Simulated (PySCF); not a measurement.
## Partners of fluoride

Gas-phase complexes of fluoride (charge -1), each in one structure from a short search with a few starts, optimised by PBE0-D3(BJ)/def2-TZVPD; other ways of binding may lie lower. Energies in kcal/mol, PBE0-D3(BJ)/def2-TZVPD, counterpoise-corrected (PySCF): interaction is complex less parts frozen as they stand in it, binding adds what it costs to deform them. Contacts are written partner···fluoride; electrostatic, Pauli and orbital are terms of the uncorrected same energy, whose rest is dispersion or correlation.

1 other partner is left out, for which the search missed the form known or expected to bind best.

Frequency runs check only 4 of the 6 structures; these show no clear imaginary mode. 1 further partner within 0.25 kcal/mol of a listed one is not ranked.

Task: Order these partners of fluoride by binding energy, strongest first: bromine, selenium difluoride, formaldehyde, fluorosilane, borane, beryllium hydride.

Result: beryllium hydride (-79.5), borane (-69.9), selenium difluoride (-59.6), fluorosilane (-56.1), bromine (-52.2), formaldehyde (-27.5).
| partner | contact | distance (Å) | binding | interaction | electrostatic | Pauli | orbital |
| --- | --- | --- | --- | --- | --- | --- | --- |
| beryllium hydride | Be···F | 1.47 | -79.5 | -98.6 | -112.5 | 77.7 | -63.7 |
| borane | B···F | 1.46 | -69.9 | -94.2 | -113.4 | 134.3 | -114.9 |
| selenium difluoride | Se···F | 1.92 | -59.6 | -70.6 | -131.7 | 160.9 | -99.7 |
| fluorosilane | Si···F | 1.74 | -56.1 | -81.5 | -145.3 | 164.9 | -101.1 |
| bromine | Br···F | 1.96 | -52.2 | -62.4 | -101.0 | 144.0 | -105.5 |
| formaldehyde | C···F | 1.59 | -27.5 | -42.7 | -110.5 | 188.7 | -120.7 |

Run times: 11 timed runs behind this (inputs of 3 to 6 atoms) took 3.6 s to 6.2 min of wall time each (median 24 s), on one thread of Arm Neoverse N1 or Arm Neoverse V1. The hosts were shared with other jobs.
